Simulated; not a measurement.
```yaml
crystal:
  periodic: [true, true, true]
  atoms:
    - {symbol: C, position_ang: [-1.186537, -0.685367, 0.340789]}
    - {symbol: C, position_ang: [-0.110814, -1.011373, 1.048805]}
    - {symbol: C, position_ang: [1.239269, -0.417713, 0.777160]}
    - {symbol: N, position_ang: [1.327079, 0.334926, -0.461927]}
    - {symbol: C, position_ang: [0.144722, 1.150424, -0.678861]}
    - {symbol: C, position_ang: [-1.146219, 0.341488, -0.748255]}
    - {symbol: H, position_ang: [-2.139163, -1.161892, 0.554357]}
    - {symbol: H, position_ang: [-0.188334, -1.728918, 1.861496]}
    - {symbol: H, position_ang: [1.996675, -1.207992, 0.756122]}
    - {symbol: H, position_ang: [1.524326, 0.237636, 1.613134]}
    - {symbol: H, position_ang: [1.429857, -0.312476, -1.234686]}
    - {symbol: H, position_ang: [0.079431, 1.860218, 0.153658]}
    - {symbol: H, position_ang: [0.283461, 1.741768, -1.587719]}
    - {symbol: H, position_ang: [-1.239710, -0.146855, -1.727981]}
    - {symbol: H, position_ang: [-2.014040, 1.006128, -0.666091]}
basis:
  gaussian: {orbitals: cc-pVDZ}
hamiltonian: {xc: {name: rPW86-PBE}, dispersion: d3bjatm}
output: {forces: true}
```

```sh
$ dft run in.yaml --threads 2 --pin off --events-out ev --progress --plain --max-ram 32768MiB --backend cpu
```

Output, abridged:

```
Error: YAML parse error: error: line 2 column 3: crystal: missing field `lattice` (a structure is typed as `lattice` and `atoms`, a molecule's as `atoms` in Å alone, or read from a run's directory, `checkpoint`)
 --> <input>:2:3
1 | crystal:
2 |   periodic: [true, true, true]
3 |   atoms:
4 |     - {symbol: C, position_ang: [-1.186537, -0.685367, 0.340789]}
```

In this input the molecule is marked periodic without a cell. The program refused the input.
